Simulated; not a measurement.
The input, for the program:

```yaml
crystal:
  periodic: [false, false, false]
  atoms:
    - {symbol: P, position_ang: [0.000000, -0.091809, 1.559477]}
    - {symbol: C, position_ang: [0.000000, 0.095184, -0.068348]}
    - {symbol: Si, position_ang: [0.000000, 0.014412, -1.761754]}
    - {symbol: H, position_ang: [0.000000, 1.285451, 1.982014]}
basis:
  gaussian: {orbitals: cc-pVDZ}
total_charge: 1
magnetization: {spin_polarized: false, initial_magnetization: 1}
hamiltonian: {xc: {name: r2SCAN}}
correlation: {method: dmrg, electrons: outside_noble_gas}
```

```sh
$ dft run in.yaml --threads 1 --pin off --events-out ev --progress --plain --max-ram 2393MiB
```

(1) What does the program do with this input?

## Answers

(1) Refused. The input was made wrong on purpose (a method name that the input doesn't accept), so the run isn't a sound calculation of what was asked.
```
Error: YAML parse error: error: line 13 column 23: unknown variant `dmrg`, expected one of mp2, rpa, ccsd, ccsd_t, bccd, bccd_t, ccsdt, ccsdt_q, ccsdt_q_b, ccsdtq, fci, sc_nevpt2, fic_nevpt4_sd, fic_mrcisd_q, fic_mrcisd_q_relaxed
  --> <input>:13:23
   |
11 | magnetization: {spin_polarized: false, initial_magnetization: 1}
12 | hamiltonian: {xc: {name: r2SCAN}}
13 | correlation: {method: dmrg, electrons: outside_noble_gas}
   |                       ^ unknown variant `dmrg`, expected one of mp2, rpa, ccsd, ccsd_t, bccd, bccd_t, ccsdt, ccsdt_q, ccsdt_q_b, ccsdtq, fci, sc_nevpt2, fic_nevpt4_sd, fic_mrcisd_q, fic_mrcisd_q_relaxed
```

Timing: the CCSD(T)/cc-pVDZ run behind this (4 atoms in its input) lasted 0.03 s of wall time on one thread of Arm Neoverse V1. The host was shared, so the time is rough. The program was a development build.
